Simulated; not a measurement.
Ideal-gas functions of BH₅OSi (`OB[SiH3]`) at 600 K and 1 bar, from a frequency run at PBE0-D4/def2-TZVP.

Molar mass 59.94 g/mol, point group Cs (symmetry number 1), electronic degeneracy 1, moments of inertia 14.3, 113.511, 122.021 u Å². Harmonic wavenumbers (cm⁻¹, unscaled): 75, 236, 408, 504, 654, 659, 888, 889, 935, 945, 993, 1184, 1368, 2201, 2202, 2220, 2539, 3848.

Use S(trans) = R[1.5 ln M + 2.5 ln T − 1.1517]; rotational temperatures θ = 24.2544 K / I; S(rot) = R[ln(√π/σ · √(T³/θAθBθC)) + 1.5]; for each mode x = 1.438777 ν̃/T, S = R[x/(eˣ − 1) − ln(1 − e⁻ˣ)] and H = RT x/(eˣ − 1); 1 cm⁻¹ = 0.0119627 kJ/mol; R = 8.31446 J/(mol·K).

Q: By hand: the entropy, in J/(mol·K).

A: Translation 174.4. Rotation: θ = 1.6961, 0.2137, 0.1988 K, giving 107.9. Vibration, mode by mode: 22.59, 13.16, 8.82, 7.23, 5.38, 5.32, 3.44, 3.44, 3.15, 3.09, 2.82, 1.97, 1.38, 0.27, 0.27, 0.26, 0.13, 0.01, in all 82.7. Electronic 0.0. Sum 365.0 J/(mol·K).

Q: By hand: H − E and G − E in kJ/mol, counted from the electronic energy.

A: Zero-point energy ½ × 22748 × 0.0119627 = 136.1; thermal vibration 26.6; translation, rotation and pV give 4 RT = 20.0. H − E = 182.7 kJ/mol, and G − E = 182.7 − 600 × 365.0/1000 = -36.3 kJ/mol.

Vibration gives 23 % of the entropy, 22.6 J/(mol·K) of it from the mode under 150 cm⁻¹: soft modes count most, and the harmonic formula is weakest for them. The sum counts one conformer and one mirror image; others add a mixing term.

Wall times of runs on this molecule (8 atoms): PBE0-D4/def2-TZVP relaxation, 19 s; PBE0-D4/def2-TZVP vibrational analysis, 57 s. They ran on 2 threads of Arm Neoverse V1. The hosts were shared with other jobs. The program was a development build.
